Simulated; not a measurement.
Results of PBE (plane waves, PAW) for rock-salt VC.

A relaxed, unreconstructed slab of the (110) face has 24 atoms, two equal faces of 12.207 Å² each and an energy of -37966.1482 eV. A bulk cell of 4 atoms with the same orientation and in-plane k mesh has -6328.4564 eV. Energies are extrapolated to zero smearing.

Numerical settings: plane-wave cutoff 500 eV, 12×16×1 k mesh (along the axes of the cell as run), Fermi–Dirac smearing 0.05 eV, scalar-relativistic PAW data made under PBE.

Worked out: γ = (E_slab − N E_bulk per atom)/2A = [-37966.1482 − 24 × (-6328.4564/4)]/(2 × 12.207) = 0.1880 eV/Å². With 16.022 J/m² per eV/Å² this is 3.01 J/m², or 2.30 eV per surface cell and face.
